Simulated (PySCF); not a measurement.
Compound: C₂H₃N₃.
Bonds: C1–C2 (aromatic), C2–N3 (aromatic), N3–N4 (aromatic), N4–N5 (aromatic), C1–N5 (aromatic). Hydrogens: H6 on C1; H7 on C2; H8 on N3.

The calculation used EOM-IP-CCSD/aug-cc-pVDZ in PySCF, restricted Hartree–Fock reference, frozen core, non-relativistic, gas phase, PBE0-D3(BJ)/def2-SVP geometry.

Hartree–Fock orbital energies give these Koopmans values (eV): HOMO 9.92, HOMO-1 11.55, HOMO-2 12.05, HOMO-3 14.12, HOMO-4 16.86, HOMO-5 17.37, HOMO-6 17.64, HOMO-7 20.94.

What vertical ionisation energies does EOM-IP-CCSD give?

```json
{"leading hole (HF orbital)": "HOMO", "Koopmans (eV)": "9.92", "EOM-IP-CCSD (eV)": "9.96", "change (eV)": "+0.04", "one-hole share": "0.95"}
{"leading hole (HF orbital)": "HOMO-2", "Koopmans (eV)": "12.05", "EOM-IP-CCSD (eV)": "10.20", "change (eV)": "-1.85", "one-hole share": "0.94"}
{"leading hole (HF orbital)": "HOMO-1", "Koopmans (eV)": "11.55", "EOM-IP-CCSD (eV)": "11.03", "change (eV)": "-0.52", "one-hole share": "0.94"}
{"leading hole (HF orbital)": "HOMO-3", "Koopmans (eV)": "14.12", "EOM-IP-CCSD (eV)": "12.03", "change (eV)": "-2.09", "one-hole share": "0.94"}
{"leading hole (HF orbital)": "HOMO-4", "Koopmans (eV)": "16.86", "EOM-IP-CCSD (eV)": "15.41", "change (eV)": "-1.45", "one-hole share": "0.95"}
{"leading hole (HF orbital)": "HOMO-6", "Koopmans (eV)": "17.64", "EOM-IP-CCSD (eV)": "15.63", "change (eV)": "-2.01", "one-hole share": "0.88"}
{"leading hole (HF orbital)": "HOMO-5", "Koopmans (eV)": "17.37", "EOM-IP-CCSD (eV)": "15.92", "change (eV)": "-1.45", "one-hole share": "0.95"}
{"leading hole (HF orbital)": "HOMO-7", "Koopmans (eV)": "20.94", "EOM-IP-CCSD (eV)": "18.70", "change (eV)": "-2.24", "one-hole share": "0.90"}
```

Does the order of the lines follow the orbital energies?

No: the HOMO-2 hole (10.20 eV) falls below the HOMO-1 hole (11.03 eV); the HOMO-6 hole (15.63 eV) falls below the HOMO-5 hole (15.92 eV). The corrections run from -2.24 to +0.04 eV, with a mean of -1.45 eV over the 8 lines; EOM-IP-CCSD lies above the Koopmans value for HOMO. Koopmans values leave out both the relaxation of the orbitals and the change in correlation energy.

At what kinetic energies would He I light (21.22 eV) eject these electrons?

11.26 eV (HOMO), 11.02 eV (HOMO-2), 10.19 eV (HOMO-1), 9.19 eV (HOMO-3), 5.81 eV (HOMO-4), 5.59 eV (HOMO-6), 5.30 eV (HOMO-5), 2.52 eV (HOMO-7).

What total energy has the lowest final state, and which wavelength reaches it?

E(CCSD) + ionisation energy = -241.60595 + 0.36610 = -241.23985 Eh, at the geometry of the initial state. The threshold wavelength is 1239.84 eV nm/9.96 eV = 124.5 nm.

One root was sought for each valence orbital with −ε under 21 eV, eight at most, so deeper holes and satellites are missing; no vibrational structure.

Run time: the PySCF run behind this (8 atoms in its input) took 2.8 min (wall time) on one thread of Arm Neoverse V2, with a peak memory of 2.5 GiB. The host was shared, so the time is rough.
